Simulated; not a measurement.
## Nudged elastic band run: C3H2F, charge -1

The input (input.yaml):

```yaml
crystal:
  periodic: [false, false, false]
  atoms:
    - { symbol: C, position_ang: [-0.531894, 0.915863, -0.043906] }
    - { symbol: C, position_ang: [0.059762, -0.291551, 0.014736] }
    - { symbol: C, position_ang: [0.326237, -1.582632, 0.085722] }
    - { symbol: F, position_ang: [1.717338, -1.963455, 0.083635] }
    - { symbol: H, position_ang: [-0.802972, 1.408411, -0.996055] }
    - { symbol: H, position_ang: [-0.76847, 1.513376, 0.855857] }
total_charge: -1
basis:
  gaussian: { orbitals: "6-31G*" }
hamiltonian:
  xc: pbe
  dispersion: d4
neb:
  order_check: false
  images: 9
  f_tol: 0.05
  max_iterations: 60
  final_atoms:
    - { symbol: C, position_ang: [-0.56604704, 0.89479003, -0.04160715] }
    - { symbol: C, position_ang: [0.23194751, -0.18759677, 0.00847332] }
    - { symbol: C, position_ang: [1.25434857, -1.02241008, 0.04096783] }
    - { symbol: F, position_ang: [0.9437471, -2.42874687, 0.11884976] }
    - { symbol: H, position_ang: [-0.94614852, 1.31880292, -0.98917086] }
    - { symbol: H, position_ang: [-0.91784662, 1.42517278, 0.8624761] }
  initial_path:
    images:
      - { positions_ang: [[-0.531894, 0.915863, -0.043906], [0.059762, -0.291551, 0.014736], [0.326237, -1.582632, 0.085722], [1.717338, -1.963455, 0.083635], [-0.802972, 1.408411, -0.996055], [-0.76847, 1.513376, 0.855857]] }
      - { positions_ang: [[-0.52795698, 0.91049021, -0.04711639], [0.10255852, -0.26386208, -0.05281831], [0.38648612, -1.54036978, -0.00933592], [1.63779283, -1.98344082, 0.20025581], [-0.88517129, 1.38467976, -0.95509355], [-0.7137082, 1.49251471, 0.86409735]] }
      - { positions_ang: [[-0.52401997, 0.90511743, -0.05032677], [0.14535504, -0.23617317, -0.12037261], [0.44673524, -1.49810756, -0.10439384], [1.55824766, -2.00342665, 0.31687662], [-0.96737057, 1.36094852, -0.9141321], [-0.65894641, 1.47165342, 0.8723377]] }
      - { positions_ang: [[-0.52008295, 0.89974464, -0.05353716], [0.18815156, -0.20848425, -0.18792692], [0.50698436, -1.45584534, -0.19945176], [1.4787025, -2.02341247, 0.43349743], [-1.04956986, 1.33721728, -0.87317064], [-0.60418461, 1.45079214, 0.88057805]] }
      - { positions_ang: [[-0.51614594, 0.89437186, -0.05674755], [0.23094808, -0.18079534, -0.25548122], [0.56723349, -1.41358312, -0.29450968], [1.39915733, -2.04339829, 0.55011824], [-1.13176914, 1.31348604, -0.83220919], [-0.54942281, 1.42993085, 0.8888184]] }
      - { positions_ang: [[-0.51220892, 0.88899907, -0.05995794], [0.2737446, -0.15310642, -0.32303553], [0.62748261, -1.3713209, -0.3895676], [1.31961216, -2.06338411, 0.66673905], [-1.21396843, 1.2897548, -0.79124774], [-0.49466101, 1.40906956, 0.89705875]] }
      - { positions_ang: [[-0.52297655, 0.89015727, -0.05628778], [0.26538518, -0.16000449, -0.25673376], [0.7528558, -1.30153874, -0.30346051], [1.24443915, -2.13645666, 0.55716119], [-1.16040445, 1.29556442, -0.83083236], [-0.57929814, 1.4122902, 0.89014222]] }
      - { positions_ang: [[-0.53374417, 0.89131546, -0.05261762], [0.25702576, -0.16690256, -0.19043199], [0.87822899, -1.23175657, -0.21735343], [1.16926614, -2.20952922, 0.44758334], [-1.10684047, 1.30137405, -0.87041699], [-0.66393526, 1.41551085, 0.88322569]] }
      - { positions_ang: [[-0.54451179, 0.89247365, -0.04894746], [0.24866635, -0.17380063, -0.12413022], [1.00360218, -1.16197441, -0.13124634], [1.09409312, -2.28260177, 0.33800548], [-1.05327648, 1.30718367, -0.91000161], [-0.74857238, 1.41873149, 0.87630916]] }
      - { positions_ang: [[-0.55527942, 0.89363184, -0.04527731], [0.24030693, -0.1806987, -0.05782845], [1.12897537, -1.09219225, -0.04513925], [1.01892011, -2.35567432, 0.22842762], [-0.9997125, 1.3129933, -0.94958623], [-0.8332095, 1.42195214, 0.86939263]] }
      - { positions_ang: [[-0.56604704, 0.89479003, -0.04160715], [0.23194751, -0.18759677, 0.00847332], [1.25434857, -1.02241008, 0.04096783], [0.9437471, -2.42874687, 0.11884976], [-0.94614852, 1.31880292, -0.98917086], [-0.91784662, 1.42517278, 0.8624761]] }
```

Launched with:

```bash
$ dft run input.yaml --threads 1 --pin off --max-ram 2048MiB --backend cpu --events-out ev --progress --plain --runs-dir out
```

Output, in part (warnings, iteration lines, the closing report on the highest movable image, with atoms numbered from 0):

```
NEB end point (image 0): max|allowed force component| = 1.089e-2 eV/Å (the criterion of neb.relax_end_points is 1.000e-2)
NEB end point (image 10): max|allowed force component| = 1.369e-2 eV/Å (the criterion of neb.relax_end_points is 1.000e-2)
NEB iter   1: max|band force component| = 8.431e0 eV/Å  barrier→ = 2.2998 eV  barrier← = 2.2998 eV  Δτ_max = 0.1911 Å  (411 SCF iters)
NEB iter   2: max|band force component| = 3.077e0 eV/Å  barrier→ = 1.7364 eV  barrier← = 1.7364 eV  Δτ_max = 0.1909 Å  (318 SCF iters)
NEB iter   3: max|band force component| = 1.972e0 eV/Å  barrier→ = 1.3766 eV  barrier← = 1.3766 eV  Δτ_max = 0.1016 Å  (323 SCF iters)
NEB iter   4: max|band force component| = 1.548e0 eV/Å  barrier→ = 1.1970 eV  barrier← = 1.1970 eV  Δτ_max = 0.0969 Å  (286 SCF iters)
NEB iter   5: max|band force component| = 1.406e0 eV/Å  barrier→ = 1.1456 eV  barrier← = 1.1456 eV  Δτ_max = 0.1026 Å  (285 SCF iters)
NEB iter   6: max|band force component| = 9.056e-1 eV/Å  barrier→ = 1.1104 eV  barrier← = 1.1104 eV  Δτ_max = 0.0527 Å  (293 SCF iters)
NEB iter   7: max|band force component| = 8.094e-1 eV/Å  barrier→ = 1.0599 eV  barrier← = 1.0598 eV  CI = image 4  Δτ_max = 0.0719 Å  (279 SCF iters)
NEB iter   8: max|band force component| = 4.470e-1 eV/Å  barrier→ = 1.0626 eV  barrier← = 1.0626 eV  CI = image 4  Δτ_max = 0.0334 Å  (280 SCF iters)
NEB iter   9: max|band force component| = 3.270e-1 eV/Å  barrier→ = 1.0539 eV  barrier← = 1.0539 eV  CI = image 4  Δτ_max = 0.0218 Å  (278 SCF iters)
NEB iter  10: max|band force component| = 2.092e-1 eV/Å  barrier→ = 1.0452 eV  barrier← = 1.0452 eV  CI = image 4  Δτ_max = 0.0274 Å  (279 SCF iters)
NEB iter  11: max|band force component| = 1.622e-1 eV/Å  barrier→ = 1.0388 eV  barrier← = 1.0388 eV  CI = image 4  Δτ_max = 0.0189 Å  (281 SCF iters)
NEB iter  12: max|band force component| = 1.198e-1 eV/Å  barrier→ = 1.0344 eV  barrier← = 1.0344 eV  CI = image 4  Δτ_max = 0.0127 Å  (273 SCF iters)
NEB iter  13: max|band force component| = 8.700e-2 eV/Å  barrier→ = 1.0323 eV  barrier← = 1.0322 eV  CI = image 4  Δτ_max = 0.0090 Å  (274 SCF iters)
NEB iter  14: max|band force component| = 6.616e-2 eV/Å  barrier→ = 1.0312 eV  barrier← = 1.0311 eV  CI = image 4  Δτ_max = 0.0072 Å  (264 SCF iters)
NEB iter  15: max|band force component| = 5.000e-2 eV/Å  barrier→ = 1.0305 eV  barrier← = 1.0305 eV  CI = image 4  Δτ_max = 0.0308 Å  (482 SCF iters)
NEB iter  16: max|band force component| = 3.057e-1 eV/Å  barrier→ = 1.0299 eV  barrier← = 1.0299 eV  CI = image 4  Δτ_max = 0.0154 Å  (29 SCF iters)
NEB iter  17: max|band force component| = 1.387e-1 eV/Å  barrier→ = 1.0300 eV  barrier← = 1.0299 eV  CI = image 4  Δτ_max = 0.0116 Å  (278 SCF iters)
NEB iter  18: max|band force component| = 5.829e-2 eV/Å  barrier→ = 1.0297 eV  barrier← = 1.0297 eV  CI = image 4  Δτ_max = 0.0040 Å  (283 SCF iters)
NEB iter  19: max|band force component| = 3.301e-2 eV/Å  barrier→ = 1.0297 eV  barrier← = 1.0296 eV  CI = image 4  Δτ_max = 0.0000 Å  (495 SCF iters)
Total energy: -5849.28666222 eV, -214.9573200477 hartree
Atom 0 at    -0.815742     0.872538     0.002242 Å, force     0.003427    -0.002034    -0.001862 eV/Å
Atom 1 at     0.056725    -0.233101     0.030101 Å, force    -0.001342     0.004312     0.007234 eV/Å
Atom 2 at     0.753394    -1.262053     0.086039 Å, force    -0.002743    -0.000494    -0.010171 eV/Å
Atom 3 at     1.526147    -2.364550     0.124989 Å, force     0.001321    -0.000073     0.004257 eV/Å
Atom 4 at    -0.933599     1.334207    -0.998052 Å, force    -0.000241    -0.000570     0.001805 eV/Å
Atom 5 at    -0.586924     1.652970     0.754670 Å, force    -0.000422    -0.001141    -0.001263 eV/Å
Dipole moment:     0.682031    -0.626535    -0.022616 e Å
```

The forces met the threshold. The band force fell under the threshold earlier too, but the program's further tests of the path sent the band on. A vibrational analysis at the climbing image gives one clearly imaginary mode, 545i cm⁻¹: a first-order saddle point. Limits of this set-up: an anion without diffuse functions, the dipole of an ion depends on the origin.

Final band:

```
image  path coordinate (Å)  energy (kcal/mol)
    0                 0.00                0.0
    1                 0.21                1.7
    2                 0.41                8.1
    3                 0.62               18.0
    4                 0.82               23.7
    5                 1.00               19.4
    6                 1.17               11.4
    7                 1.35                5.6
    8                 1.52                2.4
    9                 1.70                0.6
   10                 1.87                0.0
```

Time of the run: 2.9 min on 1 thread of Arm Neoverse V2, with other jobs on the host, peak memory 0.11 GiB.
